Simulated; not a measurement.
Born–Oppenheimer molecular dynamics of C4H6 + H3N (14 atoms, charge 0, multiplicity 1). It goes on from the last frame of an earlier run, with new velocities.

All numbers below come from RKS B3LYP-D4/6-31G* in the program.

```json
{
 "ensemble": "NVE (velocity Verlet)",
 "time step": "0.5 fs",
 "steps asked": "166",
 "starting velocities drawn for": "500 K",
 "seed": "133194"
}
```

First frame:

```xyz
14
Properties=species:S:1:pos:R:3
N 0.235 -0.260 -3.055
H -0.654 -0.478 -2.639
H 0.050 -0.131 -4.015
H 0.779 -1.087 -3.146
C -0.340 -0.791 2.836
C -0.350 0.224 1.943
C 0.069 0.072 0.563
C 0.544 1.157 -0.142
H 0.044 -1.729 2.474
H -0.714 -0.774 3.836
H -0.486 1.233 2.352
H -0.132 -0.881 0.142
H 0.552 2.187 0.200
H 0.764 1.038 -1.204
```

Task: What does the run give?

Result: The run went to its last step.

* steps done: 166
* time covered: 83 fs
* mean temperature over the second half: 417 K
* spread of the potential energy over the second half: 8.1 meV per atom
* mean potential energy of the second half above the start: 9.4 meV per atom

The conserved energy stayed within 0.45 meV per atom of its start (net change 0.21 meV per atom), so the integration is sound. A run of 0.083 ps of so small a system gives no equilibrium averages.

Task: What happens to the structure?

Result: The same pairs are bonded in the first frame and the last. Pairs count as bonded within 1.25 times the sum of covalent radii (0.12 Å more for H–H). This is one draw of velocities; another would differ in detail.

Task: How do temperature and energy run in time?

Result: 
| time (fs) | T (K) | potential energy less start (eV) | conserved less start (meV/atom) |
| --- | --- | --- | --- |
| 0 | 500 | 0.000 | 0.00 |
| 6.5 | 454 | 0.074 | 0.18 |
| 13 | 415 | 0.133 | 0.11 |
| 19.5 | 397 | 0.164 | 0.27 |
| 26 | 360 | 0.222 | 0.31 |
| 32.5 | 539 | -0.061 | -0.07 |
| 39 | 510 | -0.014 | 0.10 |
| 45.5 | 380 | 0.191 | 0.33 |
| 52 | 430 | 0.110 | 0.05 |
| 58.5 | 476 | 0.039 | 0.17 |
| 65 | 336 | 0.258 | 0.24 |
| 71.5 | 543 | -0.068 | -0.10 |
| 78 | 325 | 0.276 | 0.27 |

Run time: 7.9 min on 2 threads of Arm Neoverse N1, on a shared host, peak memory 0.16 GiB.
